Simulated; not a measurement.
The input, for the program:

```yaml
crystal:
  periodic: [false, false, false]
  atoms:
    - {symbol: Ga, position_ang: [-0.013373, 0.000000, 1.338088]}
    - {symbol: As, position_ang: [0.039986, 0.000000, -1.216669]}
    - {symbol: H, position_ang: [-1.023554, -1.091450, -1.061932]}
    - {symbol: H, position_ang: [-1.023546, 1.091458, -1.061932]}
basis:
  gaussian: {orbitals: cc-pVDZ}
total_charge: 1
magnetization: {spin_polarized: false, initial_magnetization: 1}
hamiltonian: {pseudopotentials: {relativity: scalar}}
correlation: {active_space: {ras: {orbitals: [4, 1, 31], electrons: 9, max_holes: 2, max_particles: 2}, fixed_orbitals: true}}
```

```sh
$ dft run in.yaml --threads 1 --pin off --events-out ev --progress --plain --max-ram 2393MiB
```

Log:

```
741 factors; integrals over basis functions are off by at most 1.2e-3 eV
mean field evaluation 1: about -114088.9044 eV, gradient 1.3e1 eV
mean field evaluation 2: about -114088.9068 eV, gradient 1.3e1 eV
mean field evaluation 4: about -114090.2003 eV, gradient 1.2e0 eV
mean field evaluation 8: about -114090.2148 eV, gradient 3.5e-3 eV
mean field -114090.21482607 eV, -4192.7380617328 hartree, gradient 1.6e-6 eV, S^2 0.750000; 0 other end points of the search recorded, 0 dependent functions left out
reference -114090.21482607 eV, -4192.7380617328 hartree; 33, 32 occupied and 31, 32 virtual orbitals, 741 factors
state -114094.63114607 eV, -4192.9003584994 hartree
Total energy: -114094.63114607 eV, -4192.9003584994 hartree
Relativity: scalar
```

Natural occupations: 1.9758 1.9576 1.9527 1.9368 0.9907 0.0323 0.0293 0.0216 0.0205 0.0199 0.0090 0.0085 0.0079 0.0065 0.0060 0.0048 0.0030 0.0029 0.0021 0.0019 0.0015 0.0013 0.0012 0.0010.

Ran on 1 thread of Arm Neoverse V2, shared host: 2 s wall, 0.14 GiB peak host memory.
